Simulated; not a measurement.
in.yaml

```yaml
crystal:
  periodic: [false, false, false]
  atoms:
    - {symbol: N, position_ang: [0.000346, -0.000071, -0.066679]}
    - {symbol: H, position_ang: [0.938533, 0.012953, 0.313733]}
    - {symbol: H, position_ang: [-0.482601, 0.808210, 0.305505]}
    - {symbol: H, position_ang: [-0.460745, -0.820176, 0.307354]}
basis:
  gaussian: {orbitals: 6-31G}
correlation: {method: fci, electrons: outside_noble_gas}
```

```sh
$ dft run in.yaml --threads 1 --pin off --events-out ev --progress --plain --max-ram 2393MiB
```

Output:

```
345 factors; integrals over basis functions are off by at most 2.0e-8 eV
mean field evaluation 1: about -1526.8363 eV, gradient 2.6e1 eV
mean field evaluation 2: about -1526.8335 eV, gradient 2.6e1 eV
mean field evaluation 4: about -1528.2233 eV, gradient 1.3e0 eV
mean field evaluation 8: about -1528.2288 eV, gradient 6.7e-4 eV
mean field -1528.22880162 eV, -56.1613725890 hartree, gradient 1.5e-6 eV, S^2 0.000000; 0 other end points of the search recorded, 0 dependent functions left out
1 core orbitals not correlated: weight in the atoms' cores, before any rotation towards them, 1.000 or more for the frozen orbitals, at most 0.000 for the correlated occupied ones
reference -1528.22880162 eV, -56.1613725890 hartree; 4, 4 occupied and 10, 10 virtual orbitals, 345 factors
state -1531.77854310 eV, -56.2918231822 hartree
Total energy: -1531.77854310 eV, -56.2918231822 hartree
```

Natural occupations: 1.9839 1.9741 1.9683 1.9683 0.0259 0.0259 0.0235 0.0166 0.0045 0.0045 0.0026 0.0008 0.0008 0.0005.

Ran on 1 thread of Arm Neoverse V2, shared host: 1.3 s wall, 0.11 GiB peak host memory.
